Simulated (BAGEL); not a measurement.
**AlCl (aluminium monochloride): HF/3-21G (density fitting with qzvpp-jkfit)**

What is the vertical singlet–triplet gap of AlCl (aluminium monochloride) at HF/3-21G (density fitting with qzvpp-jkfit)? 

Program for the calculation: BAGEL 1.2.2.

11 further runs of the same task are left out: 11 set aside as unsound or not needed.

### 1 The molecule

AlCl: 2 atoms, total charge 0, spin state singlet. SMILES: `[Al][Cl]`. Geometry: the measured bond length.

Bond lengths: Al1–Cl2 2.130 Å.

### 2 A single-point energy at HF/3-21G (density fitting with qzvpp-jkfit)

The input, calc.json:

```json
{ "bagel" : [

{
  "title" : "molecule",
  "basis" : "3-21g",
  "df_basis" : "qzvpp-jkfit",
  "angstrom" : true,
  "geometry" : [
    { "atom" : "Al", "xyz" : [       0.000000,       0.000000,       0.000000 ] },
    { "atom" : "Cl", "xyz" : [       0.000000,       0.000000,       2.130113 ] }
  ]
},

{
  "title" : "hf"
},

{
  "title" : "print",
  "file" : "orbitals.molden",
  "orbitals" : true
}

]}
```

Started as:

```console
$ BAGEL_NUM_THREADS=1 BAGEL calc.json > calc.out
```

What it wrote:

```text
* using 1 threads per process

  ===============================================================
  ===============================================================

  *** Geometry ***

  { "atom" : "Al", "xyz" : [      0.000000,      0.000000,      0.000000 ] },
  { "atom" : "Cl", "xyz" : [      0.000000,      0.000000,      4.025330 ] },

  Number of auxiliary basis functions:      256

  Since a DF basis is specified, we compute 2- and 3-index integrals:
    o Being stored without compression. Storage requirement is 0.001 GB

  Number of basis functions:       26
  Number of electrons      :       30

    * METHOD: MOLECULE                             0.04

  *** RHF ***

  === Nuclear Repulsion ===
    54.9023284483

      * DIIS with orbital gradients will be used.

  === RHF iteration (3-21g) ===
      0       -697.91594476          0.01424284           0.00
      1       -697.94805423          0.00620945           0.00
      2       -697.95346148          0.00069297           0.00
      3       -697.95366406          0.00014215           0.00
      4       -697.95367137          0.00003891           0.00
      5       -697.95367181          0.00000387           0.00
      6       -697.95367182          0.00000045           0.00
      7       -697.95367182          0.00000010           0.00
      8       -697.95367182          0.00000003           0.00
      9       -697.95367182          0.00000000           0.00
    * SCF iteration converged.

    * Permanent dipole moment:
           (    0.000000,     0.000000,     1.011906) a.u.

    * METHOD: HF                                   0.08

    * METHOD: PRINT                                0.00

  ===============================================================
```

Wall time 0.28 s (1 thread of Arm Neoverse V2, shared host).

### 3 The triplet

The input, hf.json:

```json
{ "bagel": [

{
  "title": "molecule",
  "basis": "3-21g",
  "df_basis": "qzvpp-jkfit",
  "angstrom": "true",
  "geometry": [
    { "atom": "Al", "xyz": [       0.000000,       0.000000,       0.000000 ] },
    { "atom": "Cl", "xyz": [       0.000000,       0.000000,       2.130113 ] }
  ]
},

{
  "title": "uhf",
  "nopen": 2
},

{
  "title": "print",
  "file": "orbitals.molden",
  "orbitals": "true"
}

]}
```

Started as:

```console
$ BAGEL_NUM_THREADS=1 BAGEL hf.json > hf.out
```

What it wrote:

```text
* using 1 threads per process

  ===============================================================
  ===============================================================

  *** Geometry ***

  { "atom" : "Al", "xyz" : [      0.000000,      0.000000,      0.000000 ] },
  { "atom" : "Cl", "xyz" : [      0.000000,      0.000000,      4.025330 ] },

  Number of auxiliary basis functions:      256

  Since a DF basis is specified, we compute 2- and 3-index integrals:
    o Being stored without compression. Storage requirement is 0.001 GB

  Number of basis functions:       26
  Number of electrons      :       30

    * METHOD: MOLECULE                             0.04

  *** Open-shell HF ***

  === Nuclear Repulsion ===
    54.9023284483

      * DIIS with orbital gradients will be used.

  === UHF iteration (3-21g) ===
      0       -697.82763958          0.02065158           0.01
      1       -697.86368927          0.00927393           0.01
      2       -697.87005508          0.00392132           0.01
      3       -697.87145662          0.00181536           0.01
      4       -697.87227032          0.00031863           0.01
      5       -697.87233862          0.00013868           0.01
      6       -697.87234973          0.00002808           0.01
      7       -697.87235031          0.00000740           0.01
      8       -697.87235035          0.00000173           0.01
      9       -697.87235036          0.00000041           0.01
     10       -697.87235036          0.00000009           0.01
     11       -697.87235036          0.00000003           0.01
     12       -697.87235036          0.00000002           0.01
     13       -697.87235036          0.00000000           0.01
    * SCF iteration converged.

    * S^2 (UHF) is 2.0025

    * Permanent dipole moment:
           (    0.000000,     0.000000,     1.462064) a.u.

    * METHOD: UHF                                  0.16

    * METHOD: PRINT                                0.00

  ===============================================================
```

Run time: 0.36 s. Hardware: 1 thread of Arm Neoverse V2, shared host.

### 4 Results

At HF/3-21G (density fitting with qzvpp-jkfit):

| quantity | value |
| --- | --- |
| singlet: total energy | -697.95367 Eh |
| singlet: dipole moment | 2.57 D |
| singlet: HOMO energy | -9.18 eV |
| singlet: LUMO energy | 0.76 eV |
| singlet: HOMO–LUMO gap | 9.95 eV |
| triplet: total energy | -697.87235 Eh |
| triplet: dipole moment | 3.72 D |
| triplet: ⟨S²⟩ | 2.002 |
| vertical energy of the triplet above the singlet | 2.213 eV |

At this shape the triplet lies 2.21 eV (51 kcal/mol) above the singlet.
